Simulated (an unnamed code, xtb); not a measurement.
## C5H14N+: 6 structures ranked

6 gas-phase structures of C5H14N+, from a drawn sample of its isomers (lower ones may exist). Each was relaxed with GFN2-xTB; where two conformers were screened, the lower at r2SCAN-D4/def2-SVP is listed:

A. `CC(C)(C)C[NH3+]`, a singlet
B. `C[NH2+]C(C)(C)C`, a singlet
C. `CCCC[NH2+]C`, a singlet
D. `CC[N+](C)(C)C`, a singlet
E. `CCC[NH+](C)C`, a singlet
F. `CC(C)[NH+](C)C`, a singlet

Q: Make a reasoned guess at their ranking by r2SCAN-D4/def2-SVP single-point energy.

A: Calculated order at r2SCAN-D4/def2-SVP: B (0.000), A (0.151), F (0.270), C (0.323), E (0.390), D (0.502) eV.

Energies above the lowest of each column, in eV; the last columns are at B3LYP/def2-SVP geometries (a dash: not run or not comparable):

```tsv
structure	GFN2-xTB	HF/STO-3G	r2SCAN-D4/def2-SVP	B3LYP/def2-SVP	CCSD(T)/def2-SVP + ΔMP2/def2-TZVPP
B	0.181	0.000	0.000	0.000	0.000
A	0.528	0.385	0.151	0.161	0.093
F	0.173	0.100	0.270	0.203	0.216
C	0.519	0.239	0.323	0.189	0.306
E	0.276	0.138	0.390	0.248	0.306
D	0.000	0.218	0.502	0.429	–
```

CCSD(T)/def2-SVP + ΔMP2/def2-TZVPP puts B lowest of those it was run on; GFN2-xTB picks D. CCSD(T)/def2-SVP + ΔMP2/def2-TZVPP orders those it was run on as B (0.000), A (0.093), F (0.216), E (0.306), C (0.306) eV. Less than 1 kcal/mol parts E and C, so the order within that pair means little. Flexible structures stand in one conformer each, not always the lowest. Frequencies (GFN2-xTB) were run for A, B, C, E, F alone. ΔMP2 is the change of the MP2 energy from the smaller to the larger basis.

Over these structures GFN2-xTB departs from r2SCAN-D4/def2-SVP by 0.245 eV on average once a common shift is removed. The r2SCAN-D4/def2-SVP energy: about 1.9 s on a shared host (unnamed code).

Hardware for the timed runs behind this: 4 threads of Arm Neoverse V2. The machines were shared with other jobs. The unnamed code was a development build.
